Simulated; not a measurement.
**How the lattice constant a of Si (R-3, No. 148, 8 atoms in the primitive cell; a is that of the hexagonal cell; start mp-571520; another form than the element's usual one) moves with the method**

No measured value is used here.

| level (code) | value (Å) |
|---|---|
| LDA | 9.318 |
| PBE | [?] |
| PBEsol | 9.365 |
| PBE-D3(BJ) | 9.340 |
| PBE-D4 | 9.345 |

Some entries are withheld; supply them.


- PBE, value (Å): 9.444

LDA, PBE, PBEsol, PBE-D3(BJ), PBE-D4: the relaxation could not lower the start's symmetry, so the cell can be a saddle point above a distorted one. PBE-D4: a distance lies near a switch of the dispersion term, which can move the cell. The program's density-functional and Hartree–Fock values are scalar-relativistic unless marked +SOC, with PAW data made under PBE.

A start named mp-… is a Materials Project structure, which need not be a measured phase.
